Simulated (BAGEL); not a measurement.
# triplet CHCl2F at 4 levels

We compute a comparison of 4 runs (UHF/3-21G, ROHF/6-31G*, UHF/6-31G*, ROHF/def2-SVPD) of triplet CHCl2F. 

The calculation is run with BAGEL 1.2.2.

21 further runs of the same task are left out: 21 set aside as unsound or not needed.

## 1. The molecule

CHCl2F: 5 atoms, total charge 0, spin state triplet. As SMILES of the parent species, `FC(Cl)Cl`. Geometry: relaxed at PBE0-D4/def2-TZVP. That shape belongs to the parent species and isn't relaxed for this state.

Bond lengths: F1–C2 1.340 Å, C2–Cl3 1.759 Å, C2–Cl4 1.759 Å, C2–H5 1.088 Å. Angles: F1–C2–Cl3 109.4°, F1–C2–Cl4 109.4°, Cl3–C2–Cl4 111.6°, F1–C2–H5 109.7°, Cl3–C2–H5 108.4°, Cl4–C2–H5 108.4°.

## 2. A single-point energy at UHF/3-21G (density fitting with qzvpp-jkfit) (run 1)

File job.json:

```json
{ "bagel": [

{
  "title": "molecule",
  "basis": "3-21g",
  "df_basis": "qzvpp-jkfit",
  "angstrom": true,
  "geometry": [
    { "atom": "F", "xyz": [      -0.590600,       0.132500,       1.230400 ] },
    { "atom": "C", "xyz": [       0.006400,       0.099400,       0.030700 ] },
    { "atom": "Cl", "xyz": [       1.459900,      -0.886800,       0.126900 ] },
    { "atom": "Cl", "xyz": [      -1.120400,      -0.525200,      -1.167100 ] },
    { "atom": "H", "xyz": [       0.294600,       1.106400,      -0.262500 ] }
  ]
},

{
  "title": "uhf",
  "nopen": 2
},

{
  "title": "print",
  "file": "orbitals.molden",
  "orbitals": true
}

]}
```

Run with:

```bash
$ BAGEL_NUM_THREADS=1 BAGEL job.json > job.out
```

What it wrote:

```text
* using 1 threads per process

  ===============================================================
  ===============================================================

  *** Geometry ***

  { "atom" : "F", "xyz" : [     -1.116072,      0.250389,      2.325119 ] },
  { "atom" : "C", "xyz" : [      0.012094,      0.187839,      0.058015 ] },
  { "atom" : "Cl", "xyz" : [      2.758811,     -1.675809,      0.239806 ] },
  { "atom" : "Cl", "xyz" : [     -2.117249,     -0.992484,     -2.205499 ] },
  { "atom" : "H", "xyz" : [      0.556713,      2.090793,     -0.496053 ] },

  Number of auxiliary basis functions:      426

  Since a DF basis is specified, we compute 2- and 3-index integrals:
    o Being stored without compression. Storage requirement is 0.007 GB

  Number of basis functions:       46
  Number of electrons      :       50

    * METHOD: MOLECULE                             0.13

  *** Open-shell HF ***

  === Nuclear Repulsion ===
   211.9542605243

      * DIIS with orbital gradients will be used.

  === UHF iteration (3-21g) ===
      0      -1051.26811030          0.04285308           0.06
      1      -1051.35188337          0.02715516           0.06
      2      -1051.37736811          0.01579516           0.05
      3      -1051.38853344          0.00195320           0.05
      4      -1051.39088022          0.00113343           0.05
      5      -1051.39156450          0.00045332           0.06
      6      -1051.39172165          0.00022126           0.05
      7      -1051.39176036          0.00012639           0.06
      8      -1051.39177787          0.00005337           0.06
      9      -1051.39178007          0.00003203           0.06
     10      -1051.39178102          0.00002500           0.06
     11      -1051.39178182          0.00002006           0.06
     12      -1051.39178249          0.00001819           0.06
     13      -1051.39178293          0.00001931           0.05
     14      -1051.39178280          0.00001828           0.06
     15      -1051.39178291          0.00001621           0.05
[... 41 lines of this table left out ...]
     57      -1051.39178320          0.00000007           0.06
     58      -1051.39178320          0.00000006           0.05
     59      -1051.39178320          0.00000007           0.05
     60      -1051.39178320          0.00000006           0.06
     61      -1051.39178320          0.00000003           0.05
     62      -1051.39178320          0.00000002           0.05
     63      -1051.39178320          0.00000001           0.06
     64      -1051.39178320          0.00000001           0.06
    * SCF iteration converged.

    * S^2 (UHF) is 2.0330

    * Permanent dipole moment:
           (   -0.217244,    -0.607988,     0.263110) a.u.

    * METHOD: UHF                                  3.74

    * METHOD: PRINT                                0.01

  ===============================================================
```

Wall time 4.2 s (1 thread of Arm Neoverse V1, shared host).

## 3. The energy at ROHF/6-31G(d) (density fitting with qzvpp-jkfit, spherical functions) (run 2)

File input.json:

```json
{ "bagel" : [

{
  "title" : "molecule",
  "basis" : "6-31gs.json",
  "df_basis" : "qzvpp-jkfit",
  "angstrom" : "true",
  "geometry" : [
    { "atom" : "F", "xyz" : [   -0.590600,    0.132500,    1.230400 ] },
    { "atom" : "C", "xyz" : [    0.006400,    0.099400,    0.030700 ] },
    { "atom" : "Cl", "xyz" : [    1.459900,   -0.886800,    0.126900 ] },
    { "atom" : "Cl", "xyz" : [   -1.120400,   -0.525200,   -1.167100 ] },
    { "atom" : "H", "xyz" : [    0.294600,    1.106400,   -0.262500 ] }
  ]
},
{ "title" : "rohf", "nopen" : 2 },
{ "title" : "print", "file" : "orbitals.molden", "orbitals" : "true" }

]}
```

The basis set 6-31G* is read from a file made from the Basis Set Exchange's data (not shown).

Run with:

```bash
$ BAGEL_NUM_THREADS=1 BAGEL input.json > input.out
```

What it wrote:

```text
* using 1 threads per process

  ===============================================================
  ===============================================================

  *** Geometry ***

  { "atom" : "F", "xyz" : [     -1.116072,      0.250389,      2.325119 ] },
  { "atom" : "C", "xyz" : [      0.012094,      0.187839,      0.058015 ] },
  { "atom" : "Cl", "xyz" : [      2.758811,     -1.675809,      0.239806 ] },
  { "atom" : "Cl", "xyz" : [     -2.117249,     -0.992484,     -2.205499 ] },
  { "atom" : "H", "xyz" : [      0.556713,      2.090793,     -0.496053 ] },

  Number of auxiliary basis functions:      426

  Since a DF basis is specified, we compute 2- and 3-index integrals:
    o Being stored without compression. Storage requirement is 0.015 GB

  Number of basis functions:       66
  Number of electrons      :       50

    * METHOD: MOLECULE                             0.18

  *** Open-shell HF ***

  === Nuclear Repulsion ===
   211.9542605243

      * DIIS with orbital gradients will be used.

  === ROHF iteration (6-31gs.json) ===
      0      -1056.38467303          0.03508709           0.09
      1      -1056.45991795          0.02472161           0.09
      2      -1056.48911622          0.01637969           0.09
      3      -1056.51113889          0.00163064           0.08
      4      -1056.51319832          0.00090539           0.08
      5      -1056.51404825          0.00052742           0.08
      6      -1056.51438342          0.00021924           0.08
      7      -1056.51447968          0.00012860           0.08
      8      -1056.51450083          0.00007453           0.08
      9      -1056.51451925          0.00004292           0.09
     10      -1056.51452044          0.00003590           0.08
     11      -1056.51452240          0.00003891           0.08
     12      -1056.51452068          0.00003694           0.09
     13      -1056.51452052          0.00003178           0.08
     14      -1056.51452131          0.00002566           0.08
     15      -1056.51452428          0.00001936           0.08
[... 72 lines of this table left out ...]
     88      -1056.51452545          0.00000002           0.09
     89      -1056.51452545          0.00000002           0.09
     90      -1056.51452545          0.00000002           0.09
     91      -1056.51452545          0.00000003           0.09
     92      -1056.51452545          0.00000002           0.09
     93      -1056.51452545          0.00000002           0.09
     94      -1056.51452545          0.00000002           0.09
     95      -1056.51452545          0.00000001           0.09
    * SCF iteration converged.

    * S^2 (ROHF) is 2.0000

    * Permanent dipole moment:
           (   -0.172403,    -0.508609,     0.201422) a.u.

    * METHOD: ROHF                                 8.43

    * METHOD: PRINT                                0.01

  ===============================================================
```

Wall time 9 s (1 thread of Arm Neoverse V1, shared host).

Run 3 isn't shown in full; the table further down has it.

## 4. The energy at ROHF/def2-SVPD (density fitting with qzvpp-jkfit) (run 4)

File input.json:

```json
{ "bagel": [

{
  "title": "molecule",
  "basis": "def2-svpd.json",
  "df_basis": "qzvpp-jkfit",
  "angstrom": true,
  "geometry": [
    { "atom": "F", "xyz": [      -0.590600,       0.132500,       1.230400 ] },
    { "atom": "C", "xyz": [       0.006400,       0.099400,       0.030700 ] },
    { "atom": "Cl", "xyz": [       1.459900,      -0.886800,       0.126900 ] },
    { "atom": "Cl", "xyz": [      -1.120400,      -0.525200,      -1.167100 ] },
    { "atom": "H", "xyz": [       0.294600,       1.106400,      -0.262500 ] }
  ]
},

{
  "title": "rohf",
  "nopen": 2
},

{
  "title": "print",
  "file": "orbitals.molden",
  "orbitals": true
}

]}
```

The basis set def2-SVPD is read from a file made from the Basis Set Exchange's data (not shown).

Run with:

```bash
$ BAGEL_NUM_THREADS=1 BAGEL input.json > input.out
```

What it wrote:

```text
* using 1 threads per process

  ===============================================================
  ===============================================================

  *** Geometry ***

  { "atom" : "F", "xyz" : [     -1.116072,      0.250389,      2.325119 ] },
  { "atom" : "C", "xyz" : [      0.012094,      0.187839,      0.058015 ] },
  { "atom" : "Cl", "xyz" : [      2.758811,     -1.675809,      0.239806 ] },
  { "atom" : "Cl", "xyz" : [     -2.117249,     -0.992484,     -2.205499 ] },
  { "atom" : "H", "xyz" : [      0.556713,      2.090793,     -0.496053 ] },

  Number of auxiliary basis functions:      426

  Since a DF basis is specified, we compute 2- and 3-index integrals:
    o Being stored without compression. Storage requirement is 0.038 GB

  Number of basis functions:      105
  Number of electrons      :       50

    * METHOD: MOLECULE                             0.20

  *** Open-shell HF ***

  === Nuclear Repulsion ===
   211.9542605243

      * DIIS with orbital gradients will be used.

  === ROHF iteration (def2-svpd.json) ===
      0      -1055.97588925          0.03174015           0.16
      1      -1056.08717989          0.02521802           0.16
      2      -1056.13516135          0.01585590           0.16
      3      -1056.17282444          0.00172579           0.16
      4      -1056.17515997          0.00097390           0.16
      5      -1056.17627291          0.00059717           0.16
      6      -1056.17686280          0.00023251           0.15
      7      -1056.17700567          0.00013287           0.16
      8      -1056.17703734          0.00007601           0.16
      9      -1056.17706379          0.00005356           0.16
     10      -1056.17707092          0.00004753           0.16
     11      -1056.17707795          0.00004975           0.16
     12      -1056.17707575          0.00004995           0.16
     13      -1056.17707677          0.00005030           0.16
     14      -1056.17707679          0.00005173           0.16
     15      -1056.17707681          0.00004271           0.16
[... 31 lines of this table left out ...]
     47      -1056.17708612          0.00000003           0.15
     48      -1056.17708612          0.00000002           0.15
     49      -1056.17708612          0.00000002           0.16
     50      -1056.17708611          0.00000002           0.16
     51      -1056.17708612          0.00000002           0.15
     52      -1056.17708612          0.00000002           0.16
     53      -1056.17708612          0.00000001           0.16
     54      -1056.17708612          0.00000001           0.16
    * SCF iteration converged.

    * S^2 (ROHF) is 2.0000

    * Permanent dipole moment:
           (   -0.160047,    -0.453157,     0.192280) a.u.

    * METHOD: ROHF                                 8.75

    * METHOD: PRINT                                0.03

  ===============================================================
```

It took 9.3 s on 1 thread of Arm Neoverse V1, shared host; peak memory 0.13 GiB.

## 5. The series

```
run                                                                level   energy (Eh)  dipole moment (D)   ⟨S²⟩  wall time
  1                         UHF/3-21G (density fitting with qzvpp-jkfit)  -1051.391783               1.77  2.033      4.2 s
  2  ROHF/6-31G* (density fitting with qzvpp-jkfit, spherical functions)  -1056.514525               1.46  2.000        9 s
  3   UHF/6-31G* (density fitting with qzvpp-jkfit, spherical functions)  -1056.526030               1.45  2.039      5.1 s
  4                    ROHF/def2-SVPD (density fitting with qzvpp-jkfit)  -1056.177086               1.32  2.000      9.3 s
```

## 6. What came out

| quantity | value |
| --- | --- |
| run 4: total energy | -1056.17709 Eh |
| run 4: dipole moment | 1.32 D |
| run 4: ⟨S²⟩ | 2.000 |

In words: The dipole moment (its size) runs from 1.32 D (ROHF/def2-SVPD) to 1.77 D (UHF/3-21G). The two ends differ in method and basis. All runs together took 28 s, the longest 9.3 s.
